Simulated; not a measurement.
Reaction: C5H6 (SMILES C(C1CC1)#C) → C2H (SMILES [C]#C, doublet) + C3H5 (SMILES [CH]1CC1, doublet) (the C-C bond breaks)
Each species at its own B3LYP-D3(BJ)/def2-TZVP minimum.

Wanted: bond dissociation energy (enthalpy at 298 K, B3LYP-D3(BJ) rigid-rotor harmonic-oscillator terms), in kcal/mol. UHF or UKS for unpaired electrons; spin-orbit terms are left out. CBS(X,Y): correlation extrapolated as X^-3, Hartree-Fock from the larger set. A bracket is a step between two methods taken in the basis named. Functionals run without relativity, which enters their misses. Double hybrids freeze cores in their MP2 part. 'core' is core correlation in cc-pwCVTZ, 'X2C' scalar relativity in cc-pVTZ-DK, both at CCSD(T). The UHF reference of C2H ([C]#C, doublet) is spin-contaminated (<S^2> up to 0.36 over the pure value in the sets run).

CCSD(T)/CBS(cc-pVTZ,cc-pVQZ) + [CCSDT(Q) - CCSD(T)]/cc-pVDZ + core + X2C gives 134.6 kcal/mol.

**Question.** What does PBE/def2-TZVPD give here, and how do the other levels compare?

**Answer.** PBE gives 133.8 kcal/mol, 0.8 kcal/mol below it. Differences of the others: r2SCAN/def2-TZVPD -6.4; B3LYP/def2-TZVPD -4.0; PBE0/def2-TZVPD -1.1; wB97M-V/def2-TZVPD 3.2; B2PLYP/def2-TZVPD -0.5; CCSD(T)/CBS(cc-pVTZ,cc-pVQZ) + core + X2C 0.8 kcal/mol.
